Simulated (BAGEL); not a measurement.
# SiHF (SMILES F[SiH]): HF/def2-TZVPPD (density fitting with qzvpp-jkfit)

What is the vertical ionisation energy of SiHF at HF/def2-TZVPPD (density fitting with qzvpp-jkfit)? 

The calculation is run with BAGEL 1.2.2.

2 further runs of the same task are left out: 2 set aside as unsound or not needed.

### Step 1. The structure to begin with

The species is SiHF (3 atoms), meant as a singlet with charge 0. As SMILES, `F[SiH]`. The shape is that of a PBE0-D4/def2-TZVP optimisation.

Bond lengths: F1–Si2 1.612 Å, Si2–H3 1.541 Å. Angles: F1–Si2–H3 96.3°.

### Step 2. A single-point energy at HF/def2-TZVPPD (density fitting with qzvpp-jkfit)

File job.json:

```json
{ "bagel": [

{
  "title": "molecule",
  "basis": "def2-tzvppd.json",
  "df_basis": "qzvpp-jkfit",
  "angstrom": true,
  "geometry": [
    { "atom": "F", "xyz": [      -1.090200,       0.024400,      -0.602300 ] },
    { "atom": "Si", "xyz": [       0.186800,       0.629400,       0.173800 ] },
    { "atom": "H", "xyz": [       0.892400,      -0.718600,       0.415300 ] }
  ]
},

{
  "title": "hf"
},

{
  "title": "print",
  "file": "orbitals.molden",
  "orbitals": true
}

]}
```

The basis set def2-TZVPPD is read from a file made from the Basis Set Exchange's data (not shown).

Run with:

```sh
BAGEL_NUM_THREADS=1 BAGEL job.json > job.out
```

The log of the run:

```text
* using 1 threads per process

  ===============================================================
  ===============================================================

  *** Geometry ***

  { "atom" : "F", "xyz" : [     -2.060179,      0.046109,     -1.138182 ] },
  { "atom" : "Si", "xyz" : [      0.353001,      1.189394,      0.328434 ] },
  { "atom" : "H", "xyz" : [      1.686392,     -1.357957,      0.784803 ] },

  Number of auxiliary basis functions:      223

  Since a DF basis is specified, we compute 2- and 3-index integrals:
    o Being stored without compression. Storage requirement is 0.020 GB

  Number of basis functions:      105
  Number of electrons      :       24

    * METHOD: MOLECULE                             0.06

  *** RHF ***

  === Nuclear Repulsion ===
    48.1945753490

      * DIIS with orbital gradients will be used.

  === RHF iteration (def2-tzvppd.json) ===
      0       -388.84788871          0.02132338           0.02
      1       -388.92575825          0.01742234           0.02
      2       -389.00889493          0.00124172           0.02
      3       -389.01017998          0.00022384           0.02
      4       -389.01023879          0.00007349           0.02
      5       -389.01024548          0.00002042           0.02
      6       -389.01024586          0.00000551           0.02
      7       -389.01024588          0.00000161           0.02
      8       -389.01024589          0.00000043           0.02
      9       -389.01024589          0.00000018           0.02
     10       -389.01024589          0.00000004           0.02
     11       -389.01024589          0.00000001           0.02
     12       -389.01024589          0.00000000           0.02
    * SCF iteration converged.

    * Permanent dipole moment:
           (   -0.375675,    -0.041628,    -0.213134) a.u.

    * METHOD: HF                                   0.34

    * METHOD: PRINT                                0.02

  ===============================================================
```

Run time: 0.58 s. Hardware: 1 thread of Arm Neoverse V2, shared host.

### Step 3. The doublet cation, same level

File hf.json:

```json
{ "bagel" : [

{
  "title" : "molecule",
  "basis" : "def2-tzvppd.json",
  "df_basis" : "qzvpp-jkfit",
  "angstrom" : "true",
  "geometry" : [
    { "atom" : "F", "xyz" : [   -1.090200,    0.024400,   -0.602300 ] },
    { "atom" : "Si", "xyz" : [    0.186800,    0.629400,    0.173800 ] },
    { "atom" : "H", "xyz" : [    0.892400,   -0.718600,    0.415300 ] }
  ]
},
{
  "title" : "uhf",
  "charge" : 1,
  "nopen" : 1
},
{
  "title" : "print",
  "file" : "orbitals.molden",
  "orbitals" : "true"
}

]}
```

The basis set def2-TZVPPD is read from a file made from the Basis Set Exchange's data (not shown).

Run with:

```sh
BAGEL_NUM_THREADS=1 BAGEL hf.json > hf.out
```

The log of the run:

```text
* using 1 threads per process

  ===============================================================
  ===============================================================

  *** Geometry ***

  { "atom" : "F", "xyz" : [     -2.060179,      0.046109,     -1.138182 ] },
  { "atom" : "Si", "xyz" : [      0.353001,      1.189394,      0.328434 ] },
  { "atom" : "H", "xyz" : [      1.686392,     -1.357957,      0.784803 ] },

  Number of auxiliary basis functions:      223

  Since a DF basis is specified, we compute 2- and 3-index integrals:
    o Being stored without compression. Storage requirement is 0.020 GB

  Number of basis functions:      105
  Number of electrons      :       24

    * METHOD: MOLECULE                             0.07

  *** Open-shell HF ***

  === Nuclear Repulsion ===
    48.1945753490

      * DIIS with orbital gradients will be used.

  === UHF iteration (def2-tzvppd.json) ===
      0       -388.49497973          0.04426422           0.04
      1       -388.58357163          0.03807638           0.04
      2       -388.63471677          0.02654599           0.04
      3       -388.68739654          0.00126363           0.04
      4       -388.68820138          0.00044077           0.04
      5       -388.68834254          0.00017365           0.04
      6       -388.68836640          0.00005568           0.04
      7       -388.68836975          0.00002561           0.04
      8       -388.68837106          0.00001243           0.04
      9       -388.68837154          0.00000442           0.04
     10       -388.68837159          0.00000199           0.04
     11       -388.68837160          0.00000117           0.04
     12       -388.68837160          0.00000042           0.04
     13       -388.68837160          0.00000016           0.04
     14       -388.68837160          0.00000007           0.04
     15       -388.68837160          0.00000003           0.04
     16       -388.68837160          0.00000002           0.04
     17       -388.68837160          0.00000002           0.04
     18       -388.68837160          0.00000001           0.04
    * SCF iteration converged.

    * S^2 (UHF) is 0.7764

    * Permanent dipole moment:
           (   -1.421261,    -0.663659,    -0.862697) a.u.

    * METHOD: UHF                                  0.88

    * METHOD: PRINT                                0.02

  ===============================================================
```

It took 1.1 s on 1 thread of Arm Neoverse V2, shared host.

### Step 4. What came out

At HF/def2-TZVPPD (density fitting with qzvpp-jkfit):

| quantity | value |
| --- | --- |
| singlet SiHF: total energy | -389.01025 Eh |
| singlet SiHF: dipole moment | 1.10 D |
| singlet SiHF: HOMO energy | -9.58 eV |
| singlet SiHF: LUMO energy | 0.45 eV |
| singlet SiHF: HOMO–LUMO gap | 10.03 eV |
| doublet cation: total energy | -388.68837 Eh |
| doublet cation: ⟨S²⟩ | 0.776 |
| vertical ionisation energy (to the doublet cation) | 8.759 eV |

**Reading.** Removing an electron at fixed nuclei costs 8.76 eV (845 kJ/mol). The negative HOMO energy of the first species, 9.58 eV, lies 0.83 eV above that difference.
